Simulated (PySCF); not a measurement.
Molecule: SMILES F[C@H]1CS1, C2H3FS.

Molfile (atoms numbered from 1):
```
C2H3FS
     RDKit          3D

  7  7  0  0  0  0  0  0  0  0999 V2000
   -1.5811    0.3538   -0.7956 F   0  0  0  0  0  0  0  0  0  0  0  0
   -0.7349   -0.1287    0.1326 C   0  0  1  0  0  0  0  0  0  0  0  0
    0.7049   -0.0948   -0.1674 C   0  0  0  0  0  0  0  0  0  0  0  0
    0.1729    1.0430    1.1472 S   0  0  0  0  0  0  0  0  0  0  0  0
   -1.1699   -0.9877    0.6564 H   0  0  0  0  0  0  0  0  0  0  0  0
    0.9886    0.3826   -1.1115 H   0  0  0  0  0  0  0  0  0  0  0  0
    1.3357   -0.9374    0.1359 H   0  0  0  0  0  0  0  0  0  0  0  0
  1  2  1  0
  2  3  1  0
  3  4  1  0
  4  2  1  0
  2  5  1  1
  3  6  1  0
  3  7  1  0
M  END
```

Spin–spin couplings on one PBE0-D3(BJ)/def2-SVP geometry, PySCF, gas phase, non-relativistic, equivalent pairs averaged; isotopes $^{19}$F, $^{13}$C, $^{1}$H, $^{33}$S; functional B3LYP.

Q: How do the couplings (Hz) change with the basis set? Times are CPU seconds on shared hosts with different chips, so compare them loosely. Far from the basis limit: pcJ-0, 6-31G*, def2-TZVP, cc-pVTZ.

A: 
```tsv
basis set	functions	$^{1}J$(F1,C2)	$^{1}J$(C2,H5)	$^{1}J$(C3,H6)	$^{1}J$(C3,H7)	$^{1}J$(C2,S4)	$^{1}J$(C3,S4)	$^{1}J$(C2,C3)	core-s
pcJ-0	65	-447.0	183.6	154.1	152.7	-26.7	-18.1	13.8	4.3
6-31G*	66	-256.7	207.6	180.2	176.5	-9.4	-5.9	39.0	6.2
pcJ-1	142	-343.6	218.0	179.5	179.2	-17.4	-10.9	33.8	6.3
def2-TZVP	148	-377.2	210.3	170.8	171.1	-15.2	-9.2	31.4	23
cc-pVTZ	166	-329.6	197.1	160.5	161.3	-15.9	-10.4	30.2	17
aug-cc-pVTZ-J	266	-355.3	223.9	181.6	182.1	-18.6	-12.2	31.0	56
pcJ-2	279	-348.6	221.0	179.6	180.0	-18.4	-11.9	30.6	80
```

The Fermi-contact term samples the wavefunction at the nucleus, which is why sets with added tight s functions (names with J) are made for couplings.
